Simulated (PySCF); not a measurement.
Molecule: SMILES CC(C)C=O, C4H8O.

Mapped SMILES: `[CH3:1][CH:2]([CH3:3])[CH:4]=[O:5]`. Each H is labelled by its parent atom.

Geometry PBE0-D3(BJ)/def2-SVP throughout; GIAO in PySCF, gas phase, one conformer, non-relativistic; equivalent atoms averaged; basis pcSseg-2.

For orientation, BLYP gives these absolute shieldings σ: C4 -37.9, C2 123.4, C1/C3 157.6, O5 -331.8, H(C4) 21.09, H(C2) 29.12, H(C1)/H(C3) 30.29 ppm.

A run gave: C4 -29.3, C2 138.4, C1/C3 167.4, O5 -341.8, H(C4) 21.78, H(C2) 29.39, H(C1)/H(C3) 30.34 ppm (absolute shieldings σ).

Which functional was used in that run?
A. BP86
B. CAM-B3LYP
C. B97-D
D. B97-2
E. BHandHLYP

Results:

E. H(C4) tells them apart best: BHandHLYP gives 21.78, CAM-B3LYP gives 21.44, B97-D gives 21.22, BP86 gives 20.94, B97-2 gives 21.42 ppm.

Run times: 6 timed runs behind this (inputs of 13 atoms) took 44 to 90 s of wall time each (median 53 s), on one thread of Intel Xeon Platinum 8488C (where recorded). Some hosts were shared, so the times are rough.
